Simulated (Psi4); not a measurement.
**CHClF2 (difluorochloromethane) at HF/3-21G**

What is the vertical singlet–triplet gap of CHClF2 (difluorochloromethane) at HF/3-21G? 

The results are computed with Psi4 1.11.

2 further runs of the same task are left out: 2 set aside as unsound or not needed.

**1. The molecule**

CHClF2 has 5 atoms, charge 0, and is taken as a singlet. As SMILES, `FC(F)Cl`. The shape is that of a PBE0-D4/def2-TZVP optimisation.

Bond lengths: F1–C2 1.334 Å, C2–F3 1.334 Å, C2–Cl4 1.763 Å, C2–H5 1.090 Å. Angles: F1–C2–F3 108.3°, F1–C2–Cl4 109.7°, F3–C2–Cl4 109.7°, F1–C2–H5 110.0°, F3–C2–H5 110.0°, Cl4–C2–H5 109.0°.

**2. Energy and gradient at HF/3-21G**

Contents of input.inp:

```
memory 1.6 GB

molecule {
  0 1
  F
  C 1 R2
  F 2 R3 1 A3
  Cl 2 R4 3 A4 1 D4
  H 2 R5 3 A5 1 D5

  R2 = 1.334434
  R3 = 1.334319
  A3 = 108.25988
  R4 = 1.762875
  A4 = 109.74064
  D4 = -119.74614
  R5 = 1.090422
  A5 = 110.03349
  D5 = 120.27493
  units angstrom
  symmetry c1
  no_reorient
  no_com
}

set {
  reference rhf
  puream true
  e_convergence 1e-09
  d_convergence 1e-08
  scf_type pk
}

result, w = gradient('hf/3-21G', return_wfn=True)
oeprop(w, 'MAYER_INDICES', 'WIBERG_LOWDIN_INDICES', 'MULLIKEN_CHARGES')
```

Launch:

```bash
$ psi4 input.inp input.out -n 1
```

input.out:

```text
Psi4 1.11 release

gradient() will perform analytic gradient computation.

   => Loading Basis Set <=

    Name: 3-21G
    Role: ORBITAL
    Keyword: BASIS

         ---------------------------------------------------------
                                   SCF
                              RHF Reference
                        1 Threads,   1525 MiB Core
         ---------------------------------------------------------

  ==> Geometry <==

    Molecular point group: c1
    Full point group: C1

    Geometry (in Angstrom), charge = 0, multiplicity = 1:

       Center              X                  Y                   Z               Mass
    ------------   -----------------  -----------------  -----------------  -----------------
         F           -0.575592343567    -0.060955632690    -1.378423604429    18.998403162730
         C           -0.575592343567    -0.060955632690    -0.043989604429    12.000000000000
         F           -0.575592343567    -1.328085146988     0.374089320840    18.998403162730
         CL           0.865041940936     0.762445784650     0.551250876268    34.968852682000
         H           -1.460318235348     0.455604889702     0.329434365347     1.007825032230

  Running in c1 symmetry.

  Rotational constants: A =      0.34369  B =      0.16189  C =      0.11712 [cm^-1]
  Rotational constants: A =  10303.52459  B =   4853.28842  C =   3511.13444 [MHz]
  Nuclear repulsion =  168.406760218240436

  Charge       = 0
  Multiplicity = 1
  Electrons    = 42
  Nalpha       = 21
  Nbeta        = 21

  ==> Algorithm <==

  SCF Algorithm Type is PK.
  DIIS enabled.
  MOM disabled.
  Fractional occupation disabled.
  Guess Type is SAD.
  Energy threshold   = 1.00e-09
  Density threshold  = 1.00e-08
  Integral threshold = 1.00e-12

  ==> Primary Basis <==

  Basis Set: 3-21G
    Blend: 3-21G
    Number of shells: 24
    Number of basis functions: 42
    Number of Cartesian functions: 42
    Spherical Harmonics?: true
    Max angular momentum: 1

  ==> Integral Setup <==

  Using in-core PK algorithm.
   Calculation information:
      Number of atoms:                   5
      Number of AO shells:              24
      Number of primitives:             45
      Number of atomic orbitals:        42
      Number of basis functions:        42

      Integral cutoff                 1.00e-12
      Number of threads:                 1

  Performing in-core PK
  Using 816312 doubles for integral storage.
  We computed 37368 shell quartets total.
  Whereas there are 45150 unique shell quartets.

  ==> DiskJK: Disk-Based J/K Matrices <==

    J tasked:                  Yes
    K tasked:                  Yes
    wK tasked:                  No
    Memory [MiB]:             1144
    Schwarz Cutoff:          1E-12

  Minimum eigenvalue in the overlap matrix is 2.8562501572E-02.
  Reciprocal condition number of the overlap matrix is 8.1771232258E-03.
    Using symmetric orthogonalization.

  ==> Pre-Iterations <==

  SCF Guess: Superposition of Atomic Densities via on-the-fly atomic UHF (no occupation information).

   -------------------------
    Irrep   Nso     Nmo
   -------------------------
     A         42      42
   -------------------------
    Total      42      42
   -------------------------

  ==> Iterations <==

                        Total Energy        Delta E     RMS |[F,P]|

   @RHF iter SAD:  -692.91165850034474   -6.92912e+02   0.00000e+00
   @RHF iter   1:  -693.21159585362489   -2.99937e-01   1.02573e-02 ADIIS/DIIS
   @RHF iter   2:  -693.28786406805307   -7.62682e-02   5.90275e-03 ADIIS/DIIS
   @RHF iter   3:  -693.30997469835461   -2.21106e-02   6.71765e-04 ADIIS/DIIS
   @RHF iter   4:  -693.31054486768824   -5.70169e-04   2.18938e-04 ADIIS/DIIS
   @RHF iter   5:  -693.31060864122844   -6.37735e-05   5.21849e-05 DIIS
   @RHF iter   6:  -693.31061397246697   -5.33124e-06   1.13491e-05 DIIS
   @RHF iter   7:  -693.31061420554147   -2.33075e-07   2.38371e-06 DIIS
   @RHF iter   8:  -693.31061421516483   -9.62336e-09   3.91674e-07 DIIS
   @RHF iter   9:  -693.31061421550226   -3.37423e-10   7.66994e-08 DIIS
   @RHF iter  10:  -693.31061421551772   -1.54614e-11   1.33564e-08 DIIS
   @RHF iter  11:  -693.31061421551738    3.41061e-13   2.91033e-09 DIIS
  Energy and wave function converged.

  ==> Post-Iterations <==

    Orbital Energies [Eh]
    ---------------------

    Doubly Occupied:

       1A   -104.126214     2A    -26.217383     3A    -26.216694
       4A    -11.443629     5A    -10.526662     6A     -7.990542
       7A     -7.985454     8A     -7.985426     9A     -1.707947
      10A     -1.634090    11A     -1.180836    12A     -0.947500
      13A     -0.821766    14A     -0.782674    15A     -0.765912
      16A     -0.683227    17A     -0.647731    18A     -0.637085
      19A     -0.540802    20A     -0.494051    21A     -0.489334

    Virtual:

      22A      0.180645    23A      0.274756    24A      0.326373
      25A      0.403284    26A      0.693687    27A      0.776436
      28A      0.784065    29A      0.789385    30A      0.898653
      31A      0.929384    32A      1.009285    33A      1.207929
      34A      1.703367    35A      2.195578    36A      2.210989
      37A      2.345409    38A      2.410095    39A      2.449932
      40A      2.466302    41A      3.811085    42A      4.221686

    Final Occupation by Irrep:
              A
    DOCC [    21 ]
    NA   [    21 ]
    NB   [    21 ]

  @RHF Final Energy:  -693.31061421551738

   => Energetics <=

    Nuclear Repulsion Energy =            168.4067602182404357
    One-Electron Energy =               -1295.7848298369854092
    Two-Electron Energy =                 434.0674554032276546
    Total Energy =                       -693.3106142155173757

Computation Completed

Properties will be evaluated at   0.000000,   0.000000,   0.000000 [a0]

Properties computed using the SCF density matrix

 Multipole Moments:

 ------------------------------------------------------------------------------------
     Multipole            Electronic (a.u.)      Nuclear  (a.u.)        Total (a.u.)
 ------------------------------------------------------------------------------------

 L = 1.  Multiply by 2.5417464519 to convert [e a0] to [Debye]
 Dipole X            :          0.4381715           -1.0749168           -0.6367454
 Dipole Y            :         -0.6679392            1.0395051            0.3715659
 Dipole Z            :         -0.4827344            0.7516444            0.2689100
 Magnitude           :                                                    0.7847410

 ------------------------------------------------------------------------------------

	total time  =          0 seconds =       0.00 minutes

         ------------------------------------------------------------
                                   SCF GRAD
         ------------------------------------------------------------

  ==> Geometry <==

    Molecular point group: c1
    Full point group: C1

    Geometry (in Angstrom), charge = 0, multiplicity = 1:

       Center              X                  Y                   Z               Mass
    ------------   -----------------  -----------------  -----------------  -----------------
         F           -0.575592343567    -0.060955632690    -1.378423604429    18.998403162730
         C           -0.575592343567    -0.060955632690    -0.043989604429    12.000000000000
         F           -0.575592343567    -1.328085146988     0.374089320840    18.998403162730
         CL           0.865041940936     0.762445784650     0.551250876268    34.968852682000
         H           -1.460318235348     0.455604889702     0.329434365347     1.007825032230

  Nuclear repulsion =  168.406760218240436

  ==> Basis Set <==

  Basis Set: 3-21G
    Blend: 3-21G
    Number of shells: 24
    Number of basis functions: 42
    Number of Cartesian functions: 42
    Spherical Harmonics?: true
    Max angular momentum: 1

  ==> DirectJKGrad: Integral-Direct SCF Gradients <==

    Gradient:                    1
    J tasked:                  Yes
    K tasked:                  Yes
    wK tasked:                  No
    Integrals threads:           1
    Schwarz Cutoff:          1E-12

  -Total Gradient:
     Atom            X                  Y                   Z
    ------   -----------------  -----------------  -----------------
       1       -0.002199918934    -0.002644547946     0.020300787934
       2        0.050097422917    -0.004120075307    -0.002869114935
       3       -0.002203094863     0.018535336314    -0.008908162452
       4       -0.030542463471    -0.017458739054    -0.012627981542
       5       -0.015151945658     0.005688025981     0.004104470990

	total time  =          0 seconds =       0.00 minutes

Properties will be evaluated at   0.000000,   0.000000,   0.000000 [a0]
OEProp: No title given, name of density matrix used for the following properties is 'SCF density'
  Mulliken Charges: (a.u.)
   Center  Symbol    Alpha    Beta     Spin     Total
       1     F     4.68539  4.68539  0.00000 -0.37078
       2     C     2.79687  2.79687  0.00000  0.40626
       3     F     4.68538  4.68538  0.00000 -0.37076
       4    CL     8.46513  8.46513  0.00000  0.06974
       5     H     0.36723  0.36723  0.00000  0.26555

   Total alpha = 21.00000, Total beta = 21.00000, Total charge =  0.00000

  Mayer Bond Indices:

  Irrep: 1 Size: 5 x 5

                 1                   2                   3                   4                   5

    1     0.00000000000000     0.84851173720608     0.02343601071919     0.03572595484635     0.01576899176949
    2     0.84851173720608     0.00000000000000     0.84853682121980     0.92019202236425     0.82638730932847
    3     0.02343601071919     0.84853682121980     0.00000000000000     0.03573060429550     0.01577739792858
    4     0.03572595484635     0.92019202236425     0.03573060429550     0.00000000000000     0.00794779859254
    5     0.01576899176949     0.82638730932847     0.01577739792858     0.00794779859254     0.00000000000000

  Atomic Valences:

 #  #
 Irrep: 1
      1:    0.923442694541106
      2:    3.443627890118601
      3:    0.923480834163063
      4:    0.999596380098636
      5:    0.865881497619074

  Wiberg Bond Indices using Orthogonal Lowdin Orbitals:

  Irrep: 1 Size: 5 x 5

                 1                   2                   3                   4                   5

    1     0.00000000000000     1.09733836851349     0.06889143142448     0.07577508900359     0.03152138583987
    2     1.09733836851349     0.00000000000000     1.09745712706412     1.12020247186239     0.92268265932890
    3     0.06889143142448     1.09745712706412     0.00000000000000     0.07578352634329     0.03153119543303
    4     0.07577508900359     1.12020247186239     0.07578352634329     0.00000000000000     0.02998273427053
    5     0.03152138583987     0.92268265932890     0.03153119543303     0.02998273427053     0.00000000000000

  Atomic Valences:

 #  #
 Irrep: 1
      1:    1.273526274781431
      2:    4.237680626768903
      3:    1.273663280264913
      4:    1.301743821479798
      5:    1.015717974872330

    Psi4 run time: 0:00:00.95
```

Run time: 2 s. Hardware: 1 thread of Intel Xeon 6975P-C (Granite Rapids), shared host; peak memory 0.18 GiB.

(Part 1 of 2 ends here.)
